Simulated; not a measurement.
# Nudged elastic band run: CH₄BF

The input (input.yaml):

```yaml
crystal:
  periodic: [false, false, false]
  atoms:
    - { symbol: B, position_ang: [0.454405, 0.01064, 0.043548] }
    - { symbol: C, position_ang: [0.792586, -0.016806, 1.56365] }
    - { symbol: H, position_ang: [-0.073009, -0.214785, 2.211339] }
    - { symbol: H, position_ang: [1.577187, -0.766893, 1.760952] }
    - { symbol: H, position_ang: [1.23937, 0.952209, 1.848509] }
    - { symbol: H, position_ang: [1.291048, 0.167091, -0.82219] }
    - { symbol: F, position_ang: [-0.795687, -0.131457, -0.375508] }
basis:
  gaussian: { orbitals: def2-SVP }
hamiltonian:
  xc: pbe0
neb:
  order_check: false
  images: 7
  f_tol: 0.05
  max_iterations: 60
  final_atoms:
    - { symbol: B, position_ang: [-0.60643883, 0.45547738, -1.45860162] }
    - { symbol: C, position_ang: [1.30191583, -0.15169249, 1.6392042] }
    - { symbol: H, position_ang: [0.36788946, -0.69619122, 1.83205978] }
    - { symbol: H, position_ang: [2.04195173, -0.40932346, 2.40849162] }
    - { symbol: H, position_ang: [1.10953023, 0.92934053, 1.66690665] }
    - { symbol: H, position_ang: [1.69396124, -0.42747765, 0.65036338] }
    - { symbol: F, position_ang: [-1.42290965, 0.29986591, -0.50812402] }
  initial_path:
    images:
      - { positions_ang: [[0.454405, 0.01064, 0.043548], [0.792586, -0.016806, 1.56365], [-0.073009, -0.214785, 2.211339], [1.577187, -0.766893, 1.760952], [1.23937, 0.952209, 1.848509], [1.291048, 0.167091, -0.82219], [-0.795687, -0.131457, -0.375508]] }
      - { positions_ang: [[0.34169396, 0.00671993, 0.03202629], [0.85884951, -0.01180498, 1.53687765], [-0.04061923, -0.23705244, 2.1147084], [1.63881846, -0.75162219, 1.77925473], [1.25158169, 0.97055197, 1.8419256], [1.31656419, 0.12398807, -0.62608921], [-0.88098858, -0.10078136, -0.44840348]] }
      - { positions_ang: [[0.22898292, 0.00279986, 0.02050458], [0.92511302, -0.00680395, 1.5101053], [-0.00822946, -0.25931987, 2.0180778], [1.70044992, -0.73635139, 1.79755747], [1.26379338, 0.98889493, 1.83534221], [1.34208038, 0.08088514, -0.42998841], [-0.96629016, -0.07010573, -0.52129895]] }
      - { positions_ang: [[0.11627189, -0.0011202, 0.00898287], [0.99137653, -0.00180293, 1.48333295], [0.02416031, -0.28158731, 1.9214472], [1.76208138, -0.72108058, 1.8158602], [1.27600506, 1.0072379, 1.82875881], [1.36759657, 0.03778221, -0.23388762], [-1.05159174, -0.03943009, -0.59419443]] }
      - { positions_ang: [[0.00356085, -0.00504027, -0.00253884], [1.05764004, 0.0031981, 1.4565606], [0.05655008, -0.30385474, 1.82481661], [1.82371284, -0.70580977, 1.83416294], [1.28821675, 1.02558087, 1.82217542], [1.39311276, -0.00532072, -0.03778682], [-1.13689332, -0.00875446, -0.6670899]] }
      - { positions_ang: [[-0.14893907, 0.11008914, -0.36655454], [1.11870899, -0.03552455, 1.5022215], [0.13438492, -0.40193886, 1.8266274], [1.87827257, -0.6316882, 1.97774511], [1.24354512, 1.00152078, 1.78335823], [1.46832488, -0.11085995, 0.13425073], [-1.2083974, 0.06840063, -0.62734843]] }
      - { positions_ang: [[-0.30143899, 0.22521856, -0.73057023], [1.17977794, -0.0742472, 1.5478824], [0.21221977, -0.50002298, 1.82843819], [1.93283229, -0.55756662, 2.12132728], [1.19887349, 0.9774607, 1.74454104], [1.543537, -0.21639918, 0.30628828], [-1.27990148, 0.14555572, -0.58760696]] }
      - { positions_ang: [[-0.45393891, 0.34034797, -1.09458592], [1.24084688, -0.11296984, 1.5935433], [0.29005461, -0.5981071, 1.83024899], [1.98739201, -0.48344504, 2.26490945], [1.15420186, 0.95340061, 1.70572384], [1.61874912, -0.32193841, 0.47832583], [-1.35140557, 0.22271081, -0.54786549]] }
      - { positions_ang: [[-0.60643883, 0.45547738, -1.45860162], [1.30191583, -0.15169249, 1.6392042], [0.36788946, -0.69619122, 1.83205978], [2.04195173, -0.40932346, 2.40849162], [1.10953023, 0.92934053, 1.66690665], [1.69396124, -0.42747765, 0.65036338], [-1.42290965, 0.29986591, -0.50812402]] }
```

Launched with:

```bash
$ dft run input.yaml --threads 1 --pin off --max-ram 2048MiB --backend cpu --events-out ev --progress --plain --runs-dir out
```

Output, in part (warnings, iteration lines, the closing report on the highest movable image, with atoms numbered from 0):

```
NEB end point (image 0): max|allowed force component| = 7.834e-3 eV/Å (the criterion of neb.relax_end_points is 1.000e-2)
NEB end point (image 8): max|allowed force component| = 2.767e-2 eV/Å (the criterion of neb.relax_end_points is 1.000e-2)
NEB iter   1: max|band force component| = 3.902e1 eV/Å  barrier→ = 7.4064 eV  barrier← = 4.8517 eV  Δτ_max = 0.1949 Å  (206 SCF iters)
NEB iter   2: max|band force component| = 4.430e0 eV/Å  barrier→ = 4.5229 eV  barrier← = 1.9681 eV  Δτ_max = 0.2000 Å  (201 SCF iters)
NEB iter   3: max|band force component| = 5.627e0 eV/Å  barrier→ = 5.2585 eV  barrier← = 2.7038 eV  Δτ_max = 0.1021 Å  (193 SCF iters)
NEB iter   4: max|band force component| = 2.079e0 eV/Å  barrier→ = 4.7936 eV  barrier← = 2.2389 eV  Δτ_max = 0.2000 Å  (180 SCF iters)
NEB iter   5: max|band force component| = 1.750e0 eV/Å  barrier→ = 4.4023 eV  barrier← = 1.8476 eV  Δτ_max = 0.2000 Å  (190 SCF iters)
NEB iter   6: max|band force component| = 1.829e0 eV/Å  barrier→ = 4.7150 eV  barrier← = 2.1603 eV  Δτ_max = 0.0999 Å  (185 SCF iters)
NEB iter   7: max|band force component| = 3.224e0 eV/Å  barrier→ = 4.6023 eV  barrier← = 2.0476 eV  Δτ_max = 0.0497 Å  (179 SCF iters)
NEB iter   8: max|band force component| = 9.541e-1 eV/Å  barrier→ = 4.4761 eV  barrier← = 1.9213 eV  Δτ_max = 0.0990 Å  (176 SCF iters)
NEB iter   9: max|band force component| = 2.511e0 eV/Å  barrier→ = 4.3070 eV  barrier← = 1.7523 eV  Δτ_max = 0.0499 Å  (177 SCF iters)
NEB iter  10: max|band force component| = 1.377e0 eV/Å  barrier→ = 4.2800 eV  barrier← = 1.7252 eV  Δτ_max = 0.1006 Å  (179 SCF iters)
NEB iter  11: max|band force component| = 1.135e0 eV/Å  barrier→ = 4.4616 eV  barrier← = 1.9068 eV  Δτ_max = 0.1011 Å  (179 SCF iters)
NEB iter  12: max|band force component| = 6.836e-1 eV/Å  barrier→ = 4.5639 eV  barrier← = 2.0092 eV  Δτ_max = 0.1000 Å  (178 SCF iters)
NEB iter  13: max|band force component| = 8.206e-1 eV/Å  barrier→ = 4.4794 eV  barrier← = 1.9247 eV  Δτ_max = 0.0502 Å  (180 SCF iters)
NEB iter  14: max|band force component| = 1.920e0 eV/Å  barrier→ = 4.3566 eV  barrier← = 1.8019 eV  CI = image 3  Δτ_max = 0.0999 Å  (181 SCF iters)
NEB iter  15: max|band force component| = 1.399e0 eV/Å  barrier→ = 4.4486 eV  barrier← = 1.8939 eV  CI = image 3  Δτ_max = 0.1057 Å  (176 SCF iters)
NEB iter  16: max|band force component| = 4.055e-1 eV/Å  barrier→ = 4.5272 eV  barrier← = 1.9725 eV  CI = image 3  Δτ_max = 0.0969 Å  (176 SCF iters)
NEB iter  17: max|band force component| = 6.859e-1 eV/Å  barrier→ = 4.5186 eV  barrier← = 1.9638 eV  CI = image 3  Δτ_max = 0.0350 Å  (174 SCF iters)
NEB iter  18: max|band force component| = 8.665e-2 eV/Å  barrier→ = 4.5169 eV  barrier← = 1.9621 eV  CI = image 3  Δτ_max = 0.0173 Å  (174 SCF iters)
NEB iter  19: max|band force component| = 3.711e-2 eV/Å  barrier→ = 4.5160 eV  barrier← = 1.9613 eV  CI = image 3  Δτ_max = 0.0000 Å  (328 SCF iters)
Total energy: -4484.01002928 eV, -164.7843292050 hartree
Atom 0 at     0.258734    -0.024741    -0.416619 Å, force    -0.004141    -0.009079     0.006633 eV/Å
Atom 1 at     0.939174    -0.046115     1.445582 Å, force     0.004487     0.024962     0.035439 eV/Å
Atom 2 at     0.130067    -0.638485     1.898044 Å, force    -0.001461    -0.007112    -0.005667 eV/Å
Atom 3 at     1.922271    -0.398035     1.791041 Å, force    -0.006702    -0.004932    -0.003330 eV/Å
Atom 4 at     0.823850     1.030752     1.641175 Å, force    -0.002384    -0.001177     0.000201 eV/Å
Atom 5 at     1.332312    -0.406923     0.070530 Å, force    -0.016702     0.003850    -0.033594 eV/Å
Atom 6 at    -0.920509     0.483547    -0.199452 Å, force     0.026904    -0.006513     0.000317 eV/Å
Dipole moment:     0.104075     0.008353     0.371180 e Å
```

It converged. Neighbouring images differ by up to 3.5 eV, so the band resolves the path poorly. A vibrational analysis at the climbing image gives one clearly imaginary mode, 1535i cm⁻¹: a first-order saddle point. The orbitals stay closed-shell, which can raise the energy where a bond breaks towards radicals; this wasn't checked here.

Final band (atoms are numbered from 1 in the order of the input):

```json
{"image": "0", "path coordinate (Å)": "0.00", "energy (kJ/mol)": "0.0", "B1–C2 (Å)": "1.56", "B1–H6 (Å)": "1.21", "C2–H6 (Å)": "2.44"}
{"image": "1", "path coordinate (Å)": "0.70", "energy (kJ/mol)": "0.9", "B1–C2 (Å)": "1.56", "B1–H6 (Å)": "1.21", "C2–H6 (Å)": "2.46"}
{"image": "2", "path coordinate (Å)": "1.40", "energy (kJ/mol)": "102.7", "B1–C2 (Å)": "1.57", "B1–H6 (Å)": "1.16", "C2–H6 (Å)": "2.02"}
{"image": "3", "path coordinate (Å)": "2.09", "energy (kJ/mol)": "435.7", "B1–C2 (Å)": "1.98", "B1–H6 (Å)": "1.24", "C2–H6 (Å)": "1.47"}
{"image": "4", "path coordinate (Å)": "2.55", "energy (kJ/mol)": "326.1", "B1–C2 (Å)": "2.34", "B1–H6 (Å)": "1.57", "C2–H6 (Å)": "1.17"}
{"image": "5", "path coordinate (Å)": "3.00", "energy (kJ/mol)": "265.9", "B1–C2 (Å)": "2.78", "B1–H6 (Å)": "2.03", "C2–H6 (Å)": "1.11"}
{"image": "6", "path coordinate (Å)": "3.46", "energy (kJ/mol)": "250.2", "B1–C2 (Å)": "3.19", "B1–H6 (Å)": "2.50", "C2–H6 (Å)": "1.10"}
{"image": "7", "path coordinate (Å)": "3.91", "energy (kJ/mol)": "246.6", "B1–C2 (Å)": "3.59", "B1–H6 (Å)": "3.00", "C2–H6 (Å)": "1.10"}
{"image": "8", "path coordinate (Å)": "4.36", "energy (kJ/mol)": "246.5", "B1–C2 (Å)": "3.69", "B1–H6 (Å)": "3.24", "C2–H6 (Å)": "1.10"}
```

The run took 74 s on 1 thread of AMD EPYC 9R45 96-Core Processor (Zen 5) (shared host), peak memory 0.12 GiB.
